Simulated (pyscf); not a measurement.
This saddle point was located with ωB97X-D3(BJ)/def2-SVP in PySCF.

```
Si
F 1 1.6341
H 1 1.4686 2 106.30
H 1 1.4689 3 122.47 2 -122.30
N 1 1.8304 3 108.71 2 109.73
H 5 1.0220 1 114.82 3 -49.20
H 5 1.0220 6 108.90 1 130.23
H 5 1.2221 6 112.64 7 125.35
Cl 8 1.6140 5 151.42 6 118.91
```
Charge 0, spin multiplicity 1.

Surface: singlet, charge 0. Lowest wavenumbers (cm⁻¹): 526i, 145, 185, 254, 316.

Question: Which two sides does it connect, and which bonds change?

Answer: H₂N–SiH₂–F + hydrogen chloride (HCl) ⇌ ammonia (NH₃) + F–SiH₂–Cl, a four-centre exchange read from left to right: N–Si, Cl–H broken and H–N, Cl–Si formed. At CCSD(T)/def2-TZVPP + ΔMP2(QZVPP) it lies +19.1 kJ/mol from the left side and +50.5 kJ/mol from the right (each side as separated species at their lowest minima found). On the reactant side the descent ends in a complex, 23.5 kJ/mol under the separated species and 29.9 kJ/mol under the saddle at ωB97X-D3(BJ)/def2-TZVP. On the product side the descent ends in an adduct with a N–Si contact, 1.8 kJ/mol under the separated species and 45.5 kJ/mol under the saddle at ωB97X-D3(BJ)/def2-TZVP. What is counted as broken (N–Si) persists as a longer contact in the product adduct; parting that adduct is a step of its own. At ωB97X-D3(BJ)/def2-TZVP the barrier from the zero used here is 6.4 kJ/mol. This is the saddle that the search found; another between the same sides may lie lower. The CCSD(T) − MP2 part came from the unnamed code, without density fitting, on the same reference.
